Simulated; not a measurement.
in.yaml

```yaml
crystal:
  periodic: [false, false, false]
  atoms:
    - {symbol: B, position_ang: [0.000000, 0.000000, 0.137763]}
    - {symbol: C, position_ang: [0.000000, 0.000000, -1.454237]}
    - {symbol: H, position_ang: [0.000000, 0.000000, 1.316475]}
basis:
  gaussian: {orbitals: 6-31G, fitting: {mean_field: def2-universal-jkfit}}
magnetization: {spin_polarized: false, initial_magnetization: 2}
correlation: {active_space: {window: {electrons: 4, orbitals: 3}, fixed_orbitals: true}}
accuracy: high
scf: {lower_state_search: off}
output: {forces: true}
```

```sh
$ dft run in.yaml --threads 1 --pin off --events-out ev --progress --plain --max-ram 2393MiB
```

Log:

```
these checks for a lower state are left out or cut short: starts, cluster_reference, orbital_swaps, neighbouring_geometries, increment
168 factors; integrals over basis functions are off by at most 3.7e-2 eV
mean field evaluation 1: about -1711.0680 eV, gradient 1.2e1 eV
mean field evaluation 2: about -1711.5809 eV, gradient 5.5e0 eV
mean field evaluation 4: about -1711.7336 eV, gradient 4.5e-1 eV
mean field evaluation 8: about -1711.7363 eV, gradient 7.2e-8 eV
mean field -1711.73625382 eV, -62.9051470714 hartree, gradient 7.2e-8 eV, S^2 2.000000; 0 other end points of the search recorded, 0 dependent functions left out
reference -1711.73625382 eV, -62.9051470714 hartree; 7, 5 occupied and 13, 15 virtual orbitals, 168 factors
state -1711.73625382 eV, -62.9051470714 hartree
the calculation of the forces begins
Total energy: -1711.73625382 eV, -62.9051470714 hartree
Atom 0 at     0.000000     0.000000     0.137763 Å, force    -0.000000     0.000000    -4.112568 eV/Å
Atom 1 at     0.000000     0.000000    -1.454237 Å, force    -0.000000    -0.000000     4.408733 eV/Å
Atom 2 at     0.000000     0.000000     1.316475 Å, force     0.000000    -0.000000    -0.296165 eV/Å
Dipole moment:     0.000000     0.000000     0.681637 e Å
Checks for a lower state left out: starts, cluster_reference, orbital_swaps, neighbouring_geometries, increment
```

The active space holds one configuration alone, so it describes no static correlation.

Natural occupations: 2.0000 1.0000 1.0000.

Forces (eV/Å):
```
B    0.000  0.000 -4.113
C    0.000  0.000  4.409
H    0.000  0.000 -0.296
```

Ran on 1 thread of Arm Neoverse V1, shared host: 0.09 s wall, 0.06 GiB peak host memory.
